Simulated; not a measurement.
The input, for the program:

```yaml
crystal:
  periodic: [false, false, false]
  atoms:
    - {symbol: Si, position_ang: [0.000000, 0.000000, 0.000000]}
    - {symbol: Si, position_ang: [0.000000, 0.000000, 2.286080]}
basis:
  gaussian: {orbitals: def2-SVPD}
magnetization: {spin_polarized: false, initial_magnetization: 2}
hamiltonian: {xc: hf, pseudopotentials: {relativity: none}}
accuracy: high
output: {forces: true, orbitals: {seedname: orbitals}}
```

```sh
$ dft run in.yaml --threads 1 --pin off --events-out ev --progress --plain --max-ram 2393MiB
```

**Question.** Roughly how long does this take on 1 thread of AMD EPYC 7R43, shared host, and how much host memory?

**Answer.** 1.2 s wall and 0.1 GiB.

```
752 factors; integrals over basis functions are off by at most 3.5e-9 eV
mean field evaluation 1: about -15715.4106 eV, gradient 4.2e0 eV
mean field evaluation 2: about -15715.4462 eV, gradient 4.2e0 eV
mean field evaluation 4: about -15715.6564 eV, gradient 4.1e-1 eV
mean field evaluation 8: about -15715.6596 eV, gradient 5.0e-4 eV
mean field evaluation 16: about -15715.6596 eV, gradient 3.3e-4 eV
mean field evaluation 32: about -15715.7297 eV, gradient 5.3e-1 eV
mean field evaluation 64: about -15715.6642 eV, gradient 6.9e-1 eV
mean field evaluation 96: about -15716.4293 eV, gradient 2.1e0 eV
mean field -15716.47003815 eV, -577.5696208959 hartree, gradient 8.8e-9 eV, S^2 2.000000; 3 other end points of the search recorded, 0 dependent functions left out
the calculation of the forces begins
reference -15716.47003815 eV, -577.5696208959 hartree; 15, 13 occupied and 33, 35 virtual orbitals, 752 factors
Total energy: -15716.47003815 eV, -577.5696208959 hartree
Atom 0 at     0.000000     0.000000     0.000000 Å, force    -0.000000     0.000000     0.883809 eV/Å
Atom 1 at     0.000000     0.000000     2.286080 Å, force     0.000000    -0.000000    -0.883809 eV/Å
Dipole moment:     0.000000     0.000000    -0.000000 e Å
```

Forces (eV/Å):
```
Si   0.000  0.000  0.884
Si   0.000  0.000 -0.884
```
